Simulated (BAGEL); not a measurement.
**LiO (SMILES [Li][O]): UHF/STO-3G (density fitting with qzvpp-jkfit)**

What is the energy change on altering one bond length of LiO at UHF/STO-3G (density fitting with qzvpp-jkfit)? 

The calculation is run with BAGEL 1.2.2.

## Step 1: Starting point

LiO has 2 atoms, charge 0, and is taken as a doublet. SMILES: `[Li][O]`. Geometry: a GFN2-xTB relaxation, a rough one for these elements and not checked as a minimum.

Bond lengths: Li1–O2 1.566 Å.

## Step 2: A single-point energy at UHF/STO-3G (density fitting with qzvpp-jkfit)

Input file input.json:

```json
{ "bagel" : [

{
  "title" : "molecule",
  "basis" : "sto-3g",
  "df_basis" : "qzvpp-jkfit",
  "angstrom" : "true",
  "geometry" : [
    { "atom" : "Li", "xyz" : [    0.000000,    0.000000,    0.000000 ] },
    { "atom" : "O", "xyz" : [    0.000000,    0.000000,    1.565800 ] }
  ]
},
{ "title" : "uhf", "nopen" : 1 },
{ "title" : "print", "file" : "orbitals.molden", "orbitals" : "true" }

]}
```

Started as:

```
$ BAGEL_NUM_THREADS=1 BAGEL input.json > input.out
```

Log:

```text
* using 1 threads per process

  ===============================================================
  ===============================================================

  *** Geometry ***

  { "atom" : "Li", "xyz" : [      0.000000,      0.000000,      0.000000 ] },
  { "atom" : "O", "xyz" : [      0.000000,      0.000000,      2.958933 ] },

  Number of auxiliary basis functions:      128

  Since a DF basis is specified, we compute 2- and 3-index integrals:
    o Being stored without compression. Storage requirement is 0.000 GB

  Number of basis functions:       10
  Number of electrons      :       11

    * METHOD: MOLECULE                             0.01

  *** Open-shell HF ***

  === Nuclear Repulsion ===
     8.1110314575

      * DIIS with orbital gradients will be used.

  === UHF iteration (sto-3g) ===
      0        -81.07297165          0.06185379           0.00
      1        -81.11281337          0.03084427           0.00
      2        -81.12087849          0.01314808           0.00
      3        -81.12287667          0.00331784           0.00
      4        -81.12433243          0.00121805           0.00
      5        -81.12547693          0.00049650           0.00
      6        -81.12599257          0.00051590           0.00
      7        -81.12737595          0.00153567           0.00
      8        -81.12622436          0.00166384           0.00
      9        -81.12714953          0.00112839           0.00
     10        -81.12708016          0.00116500           0.00
     11        -81.12751452          0.00029593           0.00
     12        -81.12756166          0.00013450           0.00
     13        -81.12755266          0.00004392           0.00
     14        -81.12755867          0.00011088           0.00
     15        -81.12756220          0.00002914           0.00
     16        -81.12756216          0.00000346           0.00
     17        -81.12756223          0.00000069           0.00
     18        -81.12756223          0.00000032           0.00
     19        -81.12756223          0.00000011           0.00
     20        -81.12756223          0.00000000           0.00
    * SCF iteration converged.

    * S^2 (UHF) is 0.9904

    * Permanent dipole moment:
           (   -0.000000,    -0.000000,     1.099387) a.u.

    * METHOD: UHF                                  0.03

    * METHOD: PRINT                                0.00

  ===============================================================
```

Wall time 0.16 s (1 thread of Arm Neoverse V2, shared host).

## Step 3: The distorted shape, same level

Input file hf.json:

```json
{ "bagel" : [

{
  "title" : "molecule",
  "basis" : "sto-3g",
  "df_basis" : "qzvpp-jkfit",
  "angstrom" : true,
  "geometry" : [
    { "atom" : "Li", "xyz" : [       0.000000,       0.000000,      -1.252600 ] },
    { "atom" : "O", "xyz" : [       0.000000,       0.000000,       1.565800 ] }
  ]
},

{ "title" : "uhf", "nopen" : 1 },

{ "title" : "print", "file" : "orbitals.molden", "orbitals" : true }

]}
```

Started as:

```
$ BAGEL_NUM_THREADS=1 BAGEL hf.json > hf.out
```

Log:

```text
* using 1 threads per process

  ===============================================================
  ===============================================================

  *** Geometry ***

  { "atom" : "Li", "xyz" : [      0.000000,      0.000000,     -2.367071 ] },
  { "atom" : "O", "xyz" : [      0.000000,      0.000000,      2.958933 ] },

  Number of auxiliary basis functions:      128

  Since a DF basis is specified, we compute 2- and 3-index integrals:
    o Being stored without compression. Storage requirement is 0.000 GB

  Number of basis functions:       10
  Number of electrons      :       11

    * METHOD: MOLECULE                             0.01

  *** Open-shell HF ***

  === Nuclear Repulsion ===
     4.5061925405

      * DIIS with orbital gradients will be used.

  === UHF iteration (sto-3g) ===
      0        -80.87515658          0.07225841           0.00
      1        -79.49540443          0.37914423           0.00
      2        -80.78792344          0.07370009           0.00
      3        -80.97782808          0.03841943           0.00
      4        -81.00224178          0.02440034           0.00
      5        -81.05541966          0.01026769           0.00
      6        -81.11367887          0.00862424           0.00
      7        -81.12279168          0.00475729           0.00
      8        -81.12452442          0.00123026           0.00
      9        -81.12463724          0.00066704           0.00
     10        -81.12468923          0.00060710           0.00
     11        -81.12471010          0.00022612           0.00
     12        -81.12471433          0.00001068           0.00
     13        -81.12471435          0.00000226           0.00
     14        -81.12471435          0.00000030           0.00
     15        -81.12471435          0.00000008           0.00
     16        -81.12471435          0.00000001           0.00
    * SCF iteration converged.

    * S^2 (UHF) is 1.7140

    * Permanent dipole moment:
           (   -0.000000,    -0.000000,    -0.272873) a.u.

    * METHOD: UHF                                  0.03

    * METHOD: PRINT                                0.00

  ===============================================================
```

Run time: 0.16 s. Hardware: 1 thread of Arm Neoverse V2, shared host.

## Step 4: Results

Level: UHF/STO-3G (density fitting with qzvpp-jkfit).

| quantity | value |
| --- | --- |
| first shape: total energy | -81.12756 Eh |
| first shape: dipole moment | 2.79 D |
| first shape: ⟨S²⟩ | 0.990 |
| distorted shape: total energy | -81.12471 Eh |
| distorted shape: dipole moment | 0.69 D |
| distorted shape: ⟨S²⟩ | 1.714 |
| energy change with the Li1–O2 bond stretched from 1.566 to 2.818 Å | 0.077 eV |

**Reading.** With the Li1–O2 bond stretched from 1.566 to 2.818 Å the energy rises by 0.08 eV (7.5 kJ/mol). The first shape isn't relaxed at this level, so the change isn't measured from a minimum. The minimal basis adds a large error of its own. ⟨S²⟩ (first shape) is 0.99 where a pure doublet has 0.75: the reference is spin-contaminated. ⟨S²⟩ (distorted shape) is 1.71 where a pure doublet has 0.75: the reference is spin-contaminated.
